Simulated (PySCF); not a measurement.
# Highest orbital energy against ionisation energy along group 16

Calculated with PySCF 2.14, no spin-orbit coupling. Each cell gives −ε(HOMO) / ΔSCF in eV; NIST values include spin-orbit coupling, (s) semi-empirical, (t) theoretical.

| species | UHF | LDA | PBE | PBE0 | r2SCAN | NIST (lowest levels) |
| --- | --- | --- | --- | --- | --- | --- |
| O (aug-cc-pVDZ, non-relativistic) | 14.150 / 12.057 | 7.383 / 13.997 | 7.533 / 14.049 | 9.427 / 13.852 | 7.864 / 13.720 | 13.618 |
| S (aug-cc-pV(D+d)Z, non-relativistic) | 10.225 / 9.230 | 6.109 / 10.556 | 6.096 / 10.415 | 7.359 / 10.396 | 6.348 / 10.365 | 10.360 |
| Se (aug-cc-pVDZ-PP with ECP10MDF, ECP) | 9.336 / 8.511 | 5.710 / 9.819 | 5.613 / 9.574 | 6.768 / 9.572 | 5.894 / 9.625 | 9.752 |
| Te (aug-cc-pVDZ-PP with ECP28MDF, ECP) | 8.363 / 7.702 | 5.319 / 8.971 | 5.178 / 8.690 | 6.196 / 8.695 | 5.414 / 8.712 | 9.010 |
| Po (aug-cc-pVDZ-PP with ECP60MDF, ECP) | 7.835 / 7.237 | 5.082 / 8.588 | 4.901 / 8.275 | 5.851 / 8.258 | 5.098 / 8.225 | 8.418 |

Problem. How far is −ε(HOMO) from ΔSCF on average for each method, and why?

Solution. UHF 1.03 eV; LDA -4.47 eV; PBE -4.34 eV; PBE0 -3.03 eV; r2SCAN -4.01 eV. Hartree-Fock orbital energies lack relaxation and so exceed the ΔSCF value; semilocal functionals have convex E(N) from self-interaction, so their HOMO lies far too high; exact exchange moves hybrids part of the way back.

Timing: 10 of the runs behind this (PySCF) took 0.07 to 1.6 s of wall time each (median 0.28 s), on one thread of various AMD EPYC and Arm Neoverse processors. The hosts were shared with other jobs. Work shared with other runs, such as the integrals, isn't counted.
